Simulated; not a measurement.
Stretching the C1–O2 bond in CH4O (SMILES CO) (multiplicity 1 held, fragments rigid). Energies count from the point at 1.421 Å.
Geometry at that point (charge 0, multiplicity 1):
```xyz
6

C     -0.630     0.155     0.150
O      0.679    -0.248    -0.229
H     -0.799     0.050     1.228
H     -1.325    -0.502    -0.371
H     -0.846     1.188    -0.143
H      1.317     0.317     0.217
```

| level | energy at R = 4.546 Å (kJ/mol) | cost |
|---|---|---|
| R-HF/cc-pVDZ | 930.2 | - |
| U-HF/cc-pVDZ | 270.4 | - |
| R-MP2/cc-pVDZ | 378.2 | - |
| U-MP2/cc-pVDZ | 434.9 | - |
| R-SCS-MP2/cc-pVDZ | 290.8 | - |
| U-SCS-MP2/cc-pVDZ | 423.9 | - |
| R-CCSD/cc-pVDZ | 511.3 | - |
| U-CCSD/cc-pVDZ | 402.1 | - |
| R-CCSD(T)/cc-pVDZ | 254.7 | - |
| U-CCSD(T)/cc-pVDZ | 410.8 | - |
| R-CCSDT/cc-pVDZ | 413.4 | - |
| R-CCSDT(Q)/cc-pVDZ | 405.8 | - |
| CASSCF(4,3)/cc-pVDZ | 345.6 | - |
| SC-NEVPT2 on CASSCF(4,3)/cc-pVDZ | 429.6 | ×1 |
| FIC-NEVPT4(SD) on CASSCF(4,3)/cc-pVDZ | 405.9 | ×1 |
| FIC-MRCISD on CASSCF(4,3)/cc-pVDZ | 400.6 | - |
| FIC-MRCISD+Q on CASSCF(4,3)/cc-pVDZ | 406.1 | ×1 |

The rows run from 254.7 (R-CCSD(T)/cc-pVDZ) to 930.2 kJ/mol (R-HF/cc-pVDZ). In cc-pVDZ the value moves R-HF 930.2, R-MP2 378.2, R-CCSD 511.3, R-CCSD(T) 254.7, a shift of -675.5 from R-HF to R-CCSD(T). At this length R-CCSD ends too high and R-CCSD(T) has turned over and ends far too low (R-CCSDT(Q) gives 405.8 and FIC-MRCISD+Q 406.1 kJ/mol): both are failures of these methods on a closed-shell reference, not the bond's true energy.

R- and RO- levels are restricted; in cc, def2 and unpolarised 6-31G sets they are followed outwards from rest. U- levels take the lowest unrestricted solution at each point, which mixes spins at long bonds. Active spaces are followed from a long bond inwards. Curves can end on different states.

Cores are frozen in the correlated methods.

Doubts at one or more of the structures used: a restricted determinant that unrestricted orbitals would lower (R-HF/cc-pVDZ, R-MP2/cc-pVDZ, R-SCS-MP2/cc-pVDZ, R-CCSD/cc-pVDZ, R-CCSD(T)/cc-pVDZ, R-CCSDT/cc-pVDZ, R-CCSDT(Q)/cc-pVDZ); a spin-contaminated determinant (U-HF/cc-pVDZ, U-MP2/cc-pVDZ, U-SCS-MP2/cc-pVDZ, U-CCSD/cc-pVDZ, U-CCSD(T)/cc-pVDZ); other coupled-cluster roots lie near (R-CCSD/cc-pVDZ, R-CCSD(T)/cc-pVDZ, R-CCSDT/cc-pVDZ, R-CCSDT(Q)/cc-pVDZ); T1 above 0.05 (R-CCSD/cc-pVDZ, R-CCSD(T)/cc-pVDZ, R-CCSDT/cc-pVDZ, R-CCSDT(Q)/cc-pVDZ); active orbitals that take no part (CASSCF(4,3)/cc-pVDZ, SC-NEVPT2 on CASSCF(4,3)/cc-pVDZ, FIC-NEVPT4(SD) on CASSCF(4,3)/cc-pVDZ, FIC-MRCISD on CASSCF(4,3)/cc-pVDZ, FIC-MRCISD+Q on CASSCF(4,3)/cc-pVDZ).

The values were computed with an electronic-structure code (Gaussian orbitals). Each number belongs to the level named beside it.

Costs are rough ratios of core time to FIC-NEVPT4(SD) on CASSCF(4,3)/cc-pVDZ (about 1.1 s over the structures, on one shared machine); a dash marks a level with no comparable run of its own.

The program is a first-principles code.
